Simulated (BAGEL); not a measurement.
# CH4OSi (SMILES CO[SiH]) at B3LYP/6-31G(d) (density fitting with qzvpp-jkfit, spherical functions)

What is the energy change on altering one bond length of CH4OSi at B3LYP/6-31G* (density fitting with qzvpp-jkfit, spherical functions)? 

Program for the calculation: BAGEL 1.2.2.

1 further run of the same task is left out (set aside as unsound or not needed).

## 1. The structure to begin with

The species is CH4OSi (7 atoms), meant as a singlet with charge 0. As SMILES, `CO[SiH]`. The coordinates come from a PBE0-D4/def2-TZVP relaxation. This is one conformer, not always the lowest.

Bond lengths: C1–O2 1.410 Å, O2–Si3 1.639 Å, C1–H4 1.092 Å, C1–H5 1.095 Å, C1–H6 1.092 Å, Si3–H7 1.552 Å. Angles: C1–O2–Si3 130.6°, O2–C1–H4 109.2°, O2–C1–H5 110.9°, O2–C1–H6 109.2°, O2–Si3–H7 97.1°, H4–C1–H5 109.5°, H4–C1–H6 108.5°, H5–C1–H6 109.5°.

## 2. A single-point energy at B3LYP/6-31G(d) (density fitting with qzvpp-jkfit, spherical functions)

Input file input.json:

```json
{ "bagel": [

{
  "title": "molecule",
  "basis": "6-31gs.json",
  "df_basis": "qzvpp-jkfit",
  "angstrom": "true",
  "geometry": [
    { "atom": "C", "xyz": [      -0.512400,       0.485500,      -0.338500 ] },
    { "atom": "O", "xyz": [      -0.443200,      -0.446500,       0.717600 ] },
    { "atom": "Si", "xyz": [       0.796900,      -1.387300,       1.229900 ] },
    { "atom": "H", "xyz": [      -1.296400,       0.180800,      -1.035500 ] },
    { "atom": "H", "xyz": [       0.443800,       0.547500,      -0.868700 ] },
    { "atom": "H", "xyz": [      -0.769300,       1.467500,       0.065400 ] },
    { "atom": "H", "xyz": [       1.841700,      -0.915600,       0.184100 ] }
  ]
},

{
  "title": "ks",
  "xc_func": "b3lyp"
},

{
  "title": "print",
  "file": "orbitals.molden",
  "orbitals": "true"
}

]}
```

The basis set 6-31G* is read from a file made from the Basis Set Exchange's data (not shown).

Run with:

```sh
$ BAGEL_NUM_THREADS=1 BAGEL input.json > input.out
```

What it wrote:

```text
* using 1 threads per process

  ===============================================================
  ===============================================================

  *** Geometry ***

  { "atom" : "C", "xyz" : [     -0.968296,      0.917462,     -0.639672 ] },
  { "atom" : "O", "xyz" : [     -0.837527,     -0.843763,      1.356067 ] },
  { "atom" : "Si", "xyz" : [      1.505923,     -2.621617,      2.324174 ] },
  { "atom" : "H", "xyz" : [     -2.449841,      0.341662,     -1.956811 ] },
  { "atom" : "H", "xyz" : [      0.838660,      1.034625,     -1.641605 ] },
  { "atom" : "H", "xyz" : [     -1.453766,      2.773173,      0.123588 ] },
  { "atom" : "H", "xyz" : [      3.480309,     -1.730233,      0.347899 ] },

  Number of auxiliary basis functions:      352

  Since a DF basis is specified, we compute 2- and 3-index integrals:
    o Being stored without compression. Storage requirement is 0.008 GB

  Number of basis functions:       54
  Number of electrons      :       32

    * METHOD: MOLECULE                             0.08

  *** Kohn-Sham DFT ***

    * Removing 11318 points whose weight is below 1.00e-10
    * Grid points: 93024

  === Nuclear Repulsion ===
   101.0699044784

       - DIIS with orbital gradients will be used.

  === KS iteration (b3lyp / 6-31gs.json) ===
      0       -381.22972244          0.17165068           0.15
      1       -375.32192947          0.19573413           0.14
      2       -379.69562644          0.17193207           0.14
      3       -404.24518724          0.07450561           0.15
      4       -405.05272016          0.02739607           0.15
      5       -405.12272566          0.01742605           0.15
      6       -405.16409132          0.01346357           0.15
      7       -405.19580449          0.00388217           0.14
      8       -405.19911273          0.00115861           0.14
      9       -405.19951544          0.00015615           0.14
     10       -405.19952110          0.00004215           0.15
     11       -405.19952150          0.00001811           0.14
     12       -405.19952151          0.00001853           0.15
     13       -405.19952158          0.00000351           0.15
     14       -405.19952158          0.00000042           0.15
     15       -405.19952158          0.00000023           0.15
     16       -405.19952158          0.00000003           0.14
     17       -405.19952158          0.00000001           0.14
    * SCF iteration converged.

    * Permanent dipole moment:
           (    0.028992,    -0.488479,     0.556827) a.u.

    * METHOD: KS                                   2.92

    * METHOD: PRINT                                0.01

  ===============================================================
```

It took 3.3 s on 1 thread of Arm Neoverse V2, shared host; peak memory 0.26 GiB.

## 3. The distorted shape

Input file dft.json:

```json
{ "bagel" : [

{
  "title" : "molecule",
  "basis" : "6-31gs.json",
  "df_basis" : "qzvpp-jkfit",
  "angstrom" : true,
  "geometry" : [
    { "atom" : "C", "xyz" : [   -0.990525,    0.454498,   -0.073386 ] },
    { "atom" : "O", "xyz" : [   -0.921325,   -0.477502,    0.982714 ] },
    { "atom" : "Si", "xyz" : [    0.318775,   -1.418302,    1.495014 ] },
    { "atom" : "H", "xyz" : [   -1.774525,    0.149798,   -0.770386 ] },
    { "atom" : "H", "xyz" : [    0.443800,    0.547500,   -0.868700 ] },
    { "atom" : "H", "xyz" : [   -1.247425,    1.436498,    0.330514 ] },
    { "atom" : "H", "xyz" : [    1.363575,   -0.946602,    0.449214 ] }
  ]
},
{
  "title" : "ks",
  "xc_func" : "b3lyp"
},
{
  "title" : "print",
  "file" : "orbitals.molden",
  "orbitals" : true
}

]}
```

The basis set 6-31G* is read from a file made from the Basis Set Exchange's data (not shown).

Run with:

```sh
$ BAGEL_NUM_THREADS=1 BAGEL dft.json > dft.out
```

What it wrote:

```text
* using 1 threads per process

  ===============================================================
  ===============================================================

  *** Geometry ***

  { "atom" : "C", "xyz" : [     -1.871821,      0.858877,     -0.138679 ] },
  { "atom" : "O", "xyz" : [     -1.741052,     -0.902348,      1.857060 ] },
  { "atom" : "Si", "xyz" : [      0.602397,     -2.680202,      2.825167 ] },
  { "atom" : "H", "xyz" : [     -3.353366,      0.283077,     -1.455819 ] },
  { "atom" : "H", "xyz" : [      0.838660,      1.034625,     -1.641605 ] },
  { "atom" : "H", "xyz" : [     -2.357292,      2.714588,      0.624581 ] },
  { "atom" : "H", "xyz" : [      2.576783,     -1.788819,      0.848891 ] },

  Number of auxiliary basis functions:      352

  Since a DF basis is specified, we compute 2- and 3-index integrals:
    o Being stored without compression. Storage requirement is 0.008 GB

  Number of basis functions:       54
  Number of electrons      :       32

    * METHOD: MOLECULE                             0.08

  *** Kohn-Sham DFT ***

    * Removing 10695 points whose weight is below 1.00e-10
    * Grid points: 93647

  === Nuclear Repulsion ===
    99.4586305544

       - DIIS with orbital gradients will be used.

  === KS iteration (b3lyp / 6-31gs.json) ===
      0       -381.34321671          0.16397322           0.15
      1       -375.30585703          0.19771724           0.15
      2       -380.36445559          0.17001786           0.15
      3       -404.10650624          0.07546262           0.14
      4       -404.93714993          0.02980035           0.14
      5       -404.94476388          0.02734140           0.15
      6       -405.05247330          0.01909469           0.15
      7       -405.11791659          0.00645142           0.15
      8       -405.12697527          0.00250076           0.15
      9       -405.12876277          0.00041886           0.14
     10       -405.12880752          0.00012573           0.14
     11       -405.12881117          0.00006592           0.14
     12       -405.12881216          0.00002747           0.14
     13       -405.12881227          0.00001442           0.15
     14       -405.12881231          0.00000138           0.15
     15       -405.12881232          0.00000084           0.15
     16       -405.12881232          0.00000009           0.15
     17       -405.12881232          0.00000004           0.15
     18       -405.12881232          0.00000002           0.15
     19       -405.12881232          0.00000001           0.15
    * SCF iteration converged.

    * Permanent dipole moment:
           (    0.153120,    -0.376579,     0.366189) a.u.

    * METHOD: KS                                   3.21

    * METHOD: PRINT                                0.01

  ===============================================================
```

Run time: 3.6 s. Hardware: 1 thread of Arm Neoverse V2, shared host; peak memory 0.26 GiB.

## 4. Summary of results

At B3LYP/6-31G* (density fitting with qzvpp-jkfit, spherical functions):

| quantity | value |
| --- | --- |
| first shape: total energy | -405.19952 Eh |
| first shape: dipole moment | 1.88 D |
| first shape: HOMO energy | -6.21 eV |
| first shape: LUMO energy | -1.96 eV |
| first shape: HOMO–LUMO gap | 4.25 eV |
| distorted shape: total energy | -405.12881 Eh |
| distorted shape: dipole moment | 1.39 D |
| distorted shape: HOMO energy | -6.28 eV |
| distorted shape: LUMO energy | -2.07 eV |
| distorted shape: HOMO–LUMO gap | 4.21 eV |
| energy change with the C1–H5 bond stretched from 1.095 to 1.643 Å | 1.924 eV |

In words: With the C1–H5 bond stretched from 1.095 to 1.643 Å the energy rises by 1.92 eV (186 kJ/mol). The first shape isn't relaxed at this level, so the change isn't measured from a minimum.
